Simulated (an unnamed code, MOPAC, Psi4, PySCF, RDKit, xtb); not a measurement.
Complex: CH4 (SMILES C) (first 5 atoms) with CH4 (SMILES C); geometry from B3LYP-D3(BJ)/def2-TZVP, rigid monomers moved along the line of their centres of mass till C1···C6 is 3.31 Å.
(charge 0, multiplicity 1):
| atom | x (Å) | y (Å) | z (Å) |
|---|---|---|---|
| C | 0.0422 | -0.1121 | 0.0652 |
| H | -0.0644 | -1.0933 | 0.5255 |
| H | 0.0789 | -0.2194 | -1.0181 |
| H | -0.8074 | 0.5108 | 0.3411 |
| H | 0.9616 | 0.3540 | 0.4163 |
| C | -0.0338 | 0.0897 | 3.3679 |
| H | -0.2500 | 1.0531 | 2.9086 |
| H | -0.7850 | -0.6353 | 3.0579 |
| H | 0.9504 | -0.2503 | 3.0487 |
| H | -0.0503 | 0.1906 | 4.4522 |

```
level                                                     interaction energy (meV)  minus MP2/CBS(aug-cc-pVDZ, aug-cc-pVTZ) + ΔCCSD(T)/aug-cc-pVDZ
--------------------------------------------------------  ------------------------  --------------------------------------------------------------
MMFF94                                                                         3.9                                                            13.6
GFN-FF                                                                       -12.3                                                            -2.6
AM1                                                                            7.6                                                            17.4
PM3                                                                          -12.8                                                            -3.0
PM6                                                                            3.0                                                            12.8
PM7                                                                           -8.3                                                             1.5
GFN1-xTB                                                                      -1.6                                                             8.2
GFN2-xTB                                                                       5.5                                                            15.3
HF/6-31G*                                                                     65.5                                                            75.3
HF/6-31G* (no counterpoise)                                                   58.5                                                            68.2
HF/aug-cc-pVDZ                                                                66.6                                                            76.3
HF/aug-cc-pVTZ                                                                67.1                                                            76.8
PBE/def2-TZVPPD                                                               28.3                                                            38.1
PBE-D3(BJ)/def2-TZVPPD                                                        -9.6                                                             0.2
r2SCAN/def2-TZVPPD                                                             7.7                                                            17.5
r2SCAN-D3(BJ)/def2-TZVPPD                                                     -6.2                                                             3.6
r2SCAN-D4/def2-TZVPPD                                                         -3.7                                                             6.0
B3LYP/3-21G (no counterpoise)                                                 34.9                                                            44.7
B3LYP/6-31G*                                                                  56.2                                                            65.9
B3LYP/6-31G* (no counterpoise)                                                41.5                                                            51.3
B3LYP/6-311+G** (no counterpoise)                                             54.6                                                            64.3
B3LYP/def2-TZVPPD                                                             55.2                                                            65.0
B3LYP-D3(BJ)/def2-TZVPPD                                                      -2.8                                                             7.0
B3LYP-D4/def2-TZVPPD                                                           3.8                                                            13.5
PBE0/def2-TZVPPD                                                              27.9                                                            37.6
PBE0-D3(BJ)/def2-TZVPPD                                                       -6.4                                                             3.3
PBE0-D4/def2-TZVPPD                                                           -2.7                                                             7.1
M06-2X/6-31G* (no counterpoise)                                              -24.5                                                           -14.8
wB97X-V/def2-TZVPPD                                                           -4.0                                                             5.7
wB97M-V/def2-TZVPPD                                                           -2.9                                                             6.8
MP2/6-31G*                                                                    42.7                                                            52.4
MP2/6-31G* (no counterpoise)                                                  22.7                                                            32.4
MP2/aug-cc-pVTZ                                                               -3.4                                                             6.3
MP2/CBS(aug-cc-pVDZ, aug-cc-pVTZ)                                             -7.3                                                             2.4
SCS-MP2/aug-cc-pVDZ                                                           18.5                                                            28.3
SCS-MP2/aug-cc-pVTZ                                                           11.1                                                            20.9
CCSD/aug-cc-pVDZ                                                              10.4                                                            20.2
CCSD(T)/aug-cc-pVDZ                                                            3.0                                                            12.7
MP2/CBS(aug-cc-pVDZ, aug-cc-pVTZ) + ΔCCSD(T)/aug-cc-pVDZ                      -9.7                                                             0.0
SAPT0/jun-cc-pV(D+d)Z                                                         18.9                                                            28.6
```

 The comparison column counts from a level with limits of its own.

The rows run from -24.5 (M06-2X/6-31G* (no counterpoise)) to 67.1 meV (HF/aug-cc-pVTZ). The dispersion term adds -37.9 in PBE-D3(BJ), -13.9 in r2SCAN-D3(BJ), -11.4 in r2SCAN-D4. The 6 functionals in def2-TZVPPD without D3 or D4 span 59.3, from wB97X-V to B3LYP.

Counterpoise-corrected where a basis set is named; no monomer relaxation. Rows marked so take none.

Correlated levels freeze the cores. CBS: X⁻³ extrapolation of the correlation energy, Hartree–Fock from the larger set. Rows in 3-21G, 6-311+G**, 6-31G* carry no dispersion term and start afresh at each structure (6-31G* with six Cartesian d functions). MP2/6-31G* freezes PySCF's default core. The state that AM1, PM3, PM6, PM7 reach isn't checked; PM7 holds dispersion and hydrogen-bond terms.

The values were computed with the unnamed code (Gaussian basis) for Hartree–Fock, density functionals and correlated methods; MOPAC for AM1, PM3, PM6, PM7 (differences of heats of formation); Psi4 for SAPT; PySCF for 3-21G rows, 6-311+G** rows, 6-31G* rows, the dispersion terms; RDKit for the force fields; xtb for the GFN methods. Values without a source in brackets are computed.

The unnamed code is a quantum-chemistry and plane-wave program.
